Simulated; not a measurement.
**How the band gap of BiOI (P4/nmm, No. 129) moves with the method**

No measured value is used here.

```json
[
 {"level (code)": "LDA", "value (eV)": "1.42"},
 {"level (code)": "PBE+SOC", "value (eV)": "1.19 (indirect)"},
 {"level (code)": "r²SCAN+SOC", "value (eV)": "1.52 (indirect)"},
 {"level (code)": "HSE06+SOC", "value (eV)": "1.89 (indirect)"},
 {"level (code)": "G0W0@PBEsol+SOC", "value (eV)": "2.09 ± 0.004"}
]
```

Computed values are for a static lattice. Spin–orbit coupling is included only where a level's name says +SOC; with heavier elements it mostly lowers gaps and can invert bands.  The ± on the G0W0 gap covers only the spread of its basis extrapolation and the last step in k mesh, so the gap's full uncertainty is larger. G0W0@PBEsol+SOC: the spin–orbit shift is taken from PBEsol, and the basis correction from k-points away from the band edges. Values are at the measured cell. Cutoffs and k meshes differ between the levels. The program's density-functional and Hartree–Fock values are scalar-relativistic unless marked +SOC, with PAW data made under PBE.

The program is a first-principles code.
